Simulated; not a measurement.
Rock-salt BaSe was calculated with HSE06 (PAW).

A relaxed, unreconstructed slab of the (110) face has 16 atoms, two equal faces of 31.133 Å² each and an energy of -91432.7557 eV. A bulk cell of 4 atoms with the same orientation and in-plane k mesh has -22858.8046 eV. Energies are extrapolated to zero smearing.

Numerical settings: plane-wave cutoff 500 eV, 4×6×1 k mesh (along the axes of the cell as run), gaussian smearing 0.02 eV, scalar-relativistic PAW data made under PBE.

Worked out: γ = (E_slab − N E_bulk per atom)/2A = [-91432.7557 − 16 × (-22858.8046/4)]/(2 × 31.133) = 0.0396 eV/Å². With 16.022 J/m² per eV/Å² this is 0.63 J/m², or 1.23 eV per surface cell and face.

Note: the run warned that its SCF threshold was loose for the stress; the run warned that its exchange threshold was loose for the stress.
